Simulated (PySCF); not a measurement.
An unknown gives this computed stick spectrum. Level of theory: TDDFT CAM-B3LYP/def2-SVPD, vertical, gas phase, core orbitals frozen in the response (PySCF). Geometries: GFN2-xTB, one conformer each.

| state | ν̃ (cm⁻¹) | f | main configurations (H = HOMO, L = LUMO) |
| --- | --- | --- | --- |
| S1 | 58320 | 0.0000 | H→L (93%) |
| S2 | 64850 | 0.0000 | H→L+2 (62%), H→L+4 (30%) |
| S3 | 65390 | 0.142 | H→L+3 (92%) |
| S4 | 67310 | 0.366 | H→L+1 (88%) |
| S5 | 68640 | 0.0031 | H→L+6 (81%) |
| S6 | 69650 | 0.0000 | H→L+7 (74%), H-2→L (9%) |
| S7 | 70620 | 0.061 | H→L+5 (66%), H-4→L (12%) |
| S8 | 70960 | 0.0001 | H-2→L (59%), H→L+7 (15%), H-3→L+3 (9%) |

Triplets computed (Tamm–Dancoff): 6.92, 7.59, 7.77 eV.

Question: Which structure fits?
A. `[SiH3][SiH2]P`
B. `[SiH3]CC[SiH3]`
C. `C1CO1`

Answer: B. Its S1 lies at 7.23 eV; the nearest of the others has S1 at 7.86 eV. S1 is HOMO→LUMO (93%). Löwdin shares by element: HOMO carbon 47%, silicon 31% (atoms not listed hold the other 22%); LUMO silicon 43%, carbon 18% (atoms not listed hold the other 39%). At the same level the other candidates give, for their lowest levels:
- `[SiH3][SiH2]P`: 6.25 eV (f 0.038); 6.58 eV (f 0.023); 6.82 eV (f 0.169); 6.96 eV (f 0.008); 7.29 eV (f 0.011); T1 5.62 eV; HOMO -8.70, LUMO 0.76 eV
- `C1CO1`: 7.86 eV (f 0.022); 8.26 eV (f 0.027); 8.32 eV (f 0.000); 8.75 eV (f 0.004); 8.87 eV (f 0.000); T1 7.70 eV; HOMO -9.50, LUMO 1.55 eV

The values belong to the conformer `[SiH3:1][CH2:2][CH2:3][SiH3:4]`: Si1–C2–C3–Si4 -179°.

Cost: 3 timed runs behind this (TDDFT CAM-B3LYP/def2-SVPD; inputs of 7 to 14 atoms) took 3.6 to 20 s of wall time each, on one thread (processor not recorded).
